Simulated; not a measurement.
A geometry optimisation was started from the structure below. C2H3Cl (intended: SMILES C=CCl), positions of C1 and Cl3 exchanged.

```xyz
6

C      1.7903    -0.9841    -0.3043
C      0.5685     0.2393     0.0030
Cl    -0.7226    -0.0864     0.0355
H     -1.0389    -1.1118    -0.1273
H     -1.4715     0.6754     0.2260
H      0.8742     1.2675     0.1671
```
Charge 0, spin multiplicity 1.

The numbers are results of PBE-D3(BJ)/def2-TZVP, restricted, not measurements.

After 19 energy evaluations the energy has fallen by 435.0 kcal/mol and it ends as a complex of C2H2 + ClH (closest contact C1···Cl3 3.5 Å), SMILES C#C.Cl. Against the start: No longer counted as bonds: C2–Cl3 (1.33 → 3.70 Å), Cl3–H4 (1.09 → 3.60 Å). Newly counted as bonds: C1–H4 (2.84 → 1.07 Å). The end point (Cs): very flat minimum (lowest mode 11 cm⁻¹; its symmetry is not resolved).

Final geometry:
```xyz
6

C      1.0012    -0.9485    -0.2418
C      1.6267     0.0750    -0.1014
Cl    -2.0022     0.7105     0.2696
H      0.4388    -1.8516    -0.3651
H     -3.2440     1.0306     0.4151
H      2.1794     0.9839     0.0236
```

Another start of this set ends 37.7 kcal/mol lower at this level (the intended structure, SMILES C=CCl; Cs). Distances between the pieces and their soft modes are only loosely converged. Bonds are judged by distance (1.2 times the sum of covalent radii, 1.32 for bridging hydrogen, 1.5 where pieces are held stiffly; atoms across a flat four-ring of two O, N, S or halogen bridges, and doubly bridged s-block atoms, are not joined).
